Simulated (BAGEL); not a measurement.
**C2H3N3 (1H-1,2,4-triazole): HF/6-31G(d) (density fitting with cc-pvqz-jkfit, spherical functions)**

What is the energy change on altering one bond length of C2H3N3 (1H-1,2,4-triazole) at HF/6-31G* (density fitting with cc-pvqz-jkfit, spherical functions)? 

The results are computed with BAGEL 1.2.2.

### 1 Starting point

C2H3N3: 8 atoms, total charge 0, spin state singlet. As SMILES, `c1nc[nH]n1`. The coordinates come from a PBE0-D4/def2-TZVP relaxation.

Bond lengths: C1–N2 1.355 Å, N2–C3 1.313 Å, C3–N4 1.340 Å, C1–N5 1.316 Å, N4–N5 1.340 Å, C1–H6 1.079 Å, C3–H7 1.080 Å, N4–H8 1.005 Å. Some angles: C1–N2–C3 102.7°, N2–C1–N5 115.0°, N2–C3–N4 109.8°, C3–N4–N5 110.5°, C1–N5–N4 102.0°, N2–C1–H6 123.3°, N5–C1–H6 121.6°, N2–C3–H7 126.7°, N4–C3–H7 123.6°, C3–N4–H8 129.4°.

### 2 The energy at HF/6-31G(d) (density fitting with cc-pvqz-jkfit, spherical functions)

job.json

```json
{ "bagel" : [

{
  "title" : "molecule",
  "basis" : "6-31gs.json",
  "df_basis" : "cc-pvqz-jkfit",
  "angstrom" : "true",
  "geometry" : [
    { "atom" : "C", "xyz" : [   -0.530960,    1.103010,   -0.164660 ] },
    { "atom" : "N", "xyz" : [    0.765900,    0.955480,    0.199070 ] },
    { "atom" : "C", "xyz" : [    0.902380,   -0.348850,    0.256780 ] },
    { "atom" : "N", "xyz" : [   -0.258410,   -0.940460,   -0.057820 ] },
    { "atom" : "N", "xyz" : [   -1.193820,   -0.021370,   -0.332430 ] },
    { "atom" : "H", "xyz" : [   -1.000220,    2.063970,   -0.309960 ] },
    { "atom" : "H", "xyz" : [    1.798670,   -0.892590,    0.514800 ] },
    { "atom" : "H", "xyz" : [   -0.483540,   -1.919190,   -0.105790 ] }
  ]
},
{ "title" : "hf" },
{ "title" : "print", "file" : "orbitals.molden", "orbitals" : "true" }

]}
```

The basis set 6-31G* is read from a file made from the Basis Set Exchange's data (not shown).

Run with:

```console
$ BAGEL_NUM_THREADS=1 BAGEL job.json > job.out
```

Log:

```text
* using 1 threads per process

  ===============================================================
  ===============================================================

  *** Geometry ***

  { "atom" : "C", "xyz" : [     -1.003369,      2.084387,     -0.311162 ] },
  { "atom" : "N", "xyz" : [      1.447341,      1.805596,      0.376188 ] },
  { "atom" : "C", "xyz" : [      1.705251,     -0.659231,      0.485244 ] },
  { "atom" : "N", "xyz" : [     -0.488324,     -1.777212,     -0.109264 ] },
  { "atom" : "N", "xyz" : [     -2.255993,     -0.040383,     -0.628202 ] },
  { "atom" : "H", "xyz" : [     -1.890142,      3.900338,     -0.585740 ] },
  { "atom" : "H", "xyz" : [      3.398994,     -1.686751,      0.972831 ] },
  { "atom" : "H", "xyz" : [     -0.913758,     -3.626743,     -0.199914 ] },

  Number of auxiliary basis functions:      683

  Since a DF basis is specified, we compute 2- and 3-index integrals:
    o Being stored without compression. Storage requirement is 0.032 GB

  Number of basis functions:       76
  Number of electrons      :       36

    * METHOD: MOLECULE                             0.61

  *** RHF ***

  === Nuclear Repulsion ===
   166.5127592568

      * DIIS with orbital gradients will be used.

  === RHF iteration (6-31gs.json) ===
      0       -240.61738964          0.01940755           0.10
      1       -240.75848105          0.01075474           0.07
      2       -240.79902148          0.00195618           0.10
      3       -240.80128324          0.00067344           0.09
      4       -240.80149589          0.00020510           0.09
      5       -240.80154815          0.00011695           0.10
      6       -240.80156274          0.00006295           0.10
      7       -240.80156846          0.00001790           0.09
      8       -240.80156877          0.00000761           0.09
      9       -240.80156880          0.00000257           0.09
     10       -240.80156880          0.00000107           0.09
     11       -240.80156880          0.00000039           0.07
     12       -240.80156880          0.00000017           0.10
     13       -240.80156880          0.00000008           0.10
     14       -240.80156880          0.00000003           0.10
     15       -240.80156880          0.00000002           0.10
     16       -240.80156880          0.00000001           0.09
    * SCF iteration converged.

    * Permanent dipole moment:
           (   -0.278625,     1.149879,    -0.095001) a.u.

    * METHOD: HF                                   1.78

    * METHOD: PRINT                                0.01

  ===============================================================
```

Wall time 2.9 s (1 thread of Intel Xeon 6975P-C (Granite Rapids), shared host); peak memory 0.13 GiB.

### 3 The distorted shape, same level

calc.json

```json
{ "bagel": [

{
  "title": "molecule",
  "basis": "6-31gs.json",
  "df_basis": "cc-pvqz-jkfit",
  "angstrom": "true",
  "geometry": [
    { "atom": "C", "xyz": [   -1.606468,    1.755474,   -0.474273 ] },
    { "atom": "N", "xyz": [   -0.309608,    1.607944,   -0.110543 ] },
    { "atom": "C", "xyz": [   -0.173128,    0.303614,   -0.052833 ] },
    { "atom": "N", "xyz": [   -1.333918,   -0.287996,   -0.367433 ] },
    { "atom": "N", "xyz": [   -2.269328,    0.631094,   -0.642043 ] },
    { "atom": "H", "xyz": [   -2.075728,    2.716434,   -0.619573 ] },
    { "atom": "H", "xyz": [    1.798670,   -0.892590,    0.514800 ] },
    { "atom": "H", "xyz": [   -1.559048,   -1.266726,   -0.415403 ] }
  ]
},
{
  "title": "hf"
},
{
  "title": "print",
  "file": "orbitals.molden",
  "orbitals": "true"
}

]}
```

The basis set 6-31G* is read from a file made from the Basis Set Exchange's data (not shown).

Run with:

```console
$ BAGEL_NUM_THREADS=1 BAGEL calc.json > calc.out
```

Log:

```text
* using 1 threads per process

  ===============================================================
  ===============================================================

  *** Geometry ***

  { "atom" : "C", "xyz" : [     -3.035785,      3.317365,     -0.896246 ] },
  { "atom" : "N", "xyz" : [     -0.585074,      3.038574,     -0.208896 ] },
  { "atom" : "C", "xyz" : [     -0.327165,      0.573747,     -0.099840 ] },
  { "atom" : "N", "xyz" : [     -2.520740,     -0.544234,     -0.694348 ] },
  { "atom" : "N", "xyz" : [     -4.288408,      1.192595,     -1.213285 ] },
  { "atom" : "H", "xyz" : [     -3.922557,      5.133316,     -1.170823 ] },
  { "atom" : "H", "xyz" : [      3.398994,     -1.686751,      0.972831 ] },
  { "atom" : "H", "xyz" : [     -2.946174,     -2.393765,     -0.784998 ] },

  Number of auxiliary basis functions:      683

  Since a DF basis is specified, we compute 2- and 3-index integrals:
    o Being stored without compression. Storage requirement is 0.032 GB

  Number of basis functions:       76
  Number of electrons      :       36

    * METHOD: MOLECULE                             0.39

  *** RHF ***

  === Nuclear Repulsion ===
   162.9753036068

      * DIIS with orbital gradients will be used.

  === RHF iteration (6-31gs.json) ===
      0       -240.31223543          0.02038077           0.08
      1       -240.49145183          0.01320119           0.08
      2       -240.56128008          0.00221032           0.08
      3       -240.56522089          0.00077771           0.08
      4       -240.56560229          0.00039534           0.10
      5       -240.56572820          0.00014045           0.07
      6       -240.56576245          0.00005964           0.07
      7       -240.56576729          0.00002638           0.07
      8       -240.56576789          0.00001170           0.07
      9       -240.56576798          0.00000394           0.07
     10       -240.56576799          0.00000176           0.07
     11       -240.56576799          0.00000085           0.07
     12       -240.56576799          0.00000032           0.07
     13       -240.56576799          0.00000017           0.09
     14       -240.56576799          0.00000010           0.09
     15       -240.56576799          0.00000004           0.09
     16       -240.56576799          0.00000001           0.09
     17       -240.56576799          0.00000001           0.09
    * SCF iteration converged.

    * Permanent dipole moment:
           (   -0.087128,     1.006995,    -0.039475) a.u.

    * METHOD: HF                                   1.58

    * METHOD: PRINT                                0.01

  ===============================================================
```

Run time: 2.4 s. Hardware: 1 thread of Intel Xeon 6975P-C (Granite Rapids), shared host; peak memory 0.13 GiB.

### 4 Results

At HF/6-31G* (density fitting with cc-pvqz-jkfit, spherical functions):

| quantity | value |
| --- | --- |
| first shape: total energy | -240.80157 Eh |
| first shape: dipole moment | 3.02 D |
| first shape: HOMO energy | -10.15 eV |
| first shape: LUMO energy | 4.54 eV |
| first shape: HOMO–LUMO gap | 14.69 eV |
| distorted shape: total energy | -240.56577 Eh |
| distorted shape: dipole moment | 2.57 D |
| distorted shape: HOMO energy | -10.44 eV |
| distorted shape: LUMO energy | -0.92 eV |
| distorted shape: HOMO–LUMO gap | 9.52 eV |
| energy change with the C3–H7 bond stretched from 1.080 to 2.375 Å | 6.416 eV |

**Reading.** One bond (distorted shape) is far stretched, which a spin-restricted single reference describes badly; a broken-symmetry solution may lie lower. With the C3–H7 bond stretched from 1.080 to 2.375 Å the energy rises by 6.42 eV (148 kcal/mol). The first shape isn't relaxed at this level, so the change isn't measured from a minimum. A restricted reference can't describe the breaking bond well at this length.
